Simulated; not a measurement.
# Strength of the C–O bond: C5H8O → C3H5 + C2H3O

Species: C5H8O (allyl vinyl ether) `C=CCOC=C`, singlet; C3H5 `[CH2]C=C`, doublet; C2H3O (vinyloxy radical) `C=C[O]`, doublet. 

Shapes, held fixed at every level: PBE0-D4/def2-TZVP. Flexible molecules stand in one conformer, not always the lowest. Programs: an electronic-structure code. The zero-point and thermal change to 298 K, harmonic and unscaled (PBE0-D4/def2-TZVP), is -22.3 kJ/mol.

```tsv
level	kind	ΔH(298 K) (kJ/mol)	core time (sum over the molecules)
SPW92/def2-TZVPP	LDA	+273.7	10 s
PBE-D4/def2-TZVPP	GGA	+194.7	19 s
PBE0-D4/def2-TZVPP	global hybrid	+193.2	19 s
r2SCAN0-D4/def2-TZVPP	global hybrid	+166.2	29 s
wB97M-V/def2-TZVPP	range-separated hybrid	+209.3	65 s
wB97X-V/def2-TZVPP	range-separated hybrid	+205.1	50 s
B2PLYP/def2-TZVPP	double hybrid	+192.9	37 s
```

B2PLYP/def2-TZVPP gives ΔH(298 K) = +192.9 kJ/mol; the levels span +166.2 to +273.7. The median of the levels is +194.7. No measured value is set beside it here. Spin contamination: C3H5 (⟨S²⟩ up to 0.95), C2H3O (⟨S²⟩ up to 0.92). Open shells run unrestricted. Core time is wall time times threads, on shared x86 and Arm servers, and rough.

Cost: 24 timed runs behind this (inputs of 6 to 14 atoms) took 1.1 s to 2.7 min of wall time each (median 3.8 s), on 2 to 4 threads of Intel Xeon Platinum 8581C (where recorded). Some hosts were shared with other jobs. The program was a development build.
